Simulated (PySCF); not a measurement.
Gas-phase reaction: (CH3)2SiF2 + CF4 ⇌ Si + 3 H2 + 3 CF2

Energies from PySCF, thermal terms from the rigid-rotor harmonic-oscillator model, ideal gas at 1 bar. † marks an energy on the PBE0/def2-TZVP geometry and frequencies; other levels use their own. MP2 freezes the core. 6-31G* has spherical d functions here. Open shells (unrestricted): Si (multiplicity 3, electronic degeneracy 9); the rest are closed-shell singlets. Spin-orbit splitting is ignored; it lowers the true energy and changes the entropy of Si. B3LYP is the form with VWN-RPA correlation. MP2 isn't extrapolated to the basis-set limit; its ΔH°(298 K) is 1738.8 kJ in def2-SVP and 1782.8 kJ in def2-TZVPP. The harmonic model lacks anharmonicity and excited electronic states, which grow with temperature; levels with a mode under 35 cm⁻¹ are left out. Internal rotation in (CH3)2SiF2 is treated as a harmonic vibration of one conformer, which makes the entropy rough.

```
level               ΔE electronic, kJ  ΔH°(298 K), kJ  ΔS°(298 K), J/K  ΔG°(1000 K), kJ
------------------  -----------------  --------------  ---------------  ---------------
B3LYP/6-31G*                     1765            1672              683              976
BLYP/def2-TZVP†                  1659            1569              682              875
HF/6-31G*                        1687            1587              686              887
MP2/def2-TZVPP†                  1874            1783              682             1089
PBE/def2-SVP                     1788            1700              680             1011
PBE/def2-TZVP†                   1770            1679              682              985
PBE0/def2-SVP†                   1859            1768              682             1075
PBE0/def2-TZVP                   1846            1755              682             1062
r2SCAN/def2-TZVP†                1849            1758              682             1064
LDA/def2-TZVP†                   1999            1908              682             1214
ωB97M-V/def2-TZVP†               1800            1709              682             1015
```
ΔH° is lowest at BLYP/def2-TZVP† and highest at LDA/def2-TZVP†. No reference value is set beside these.
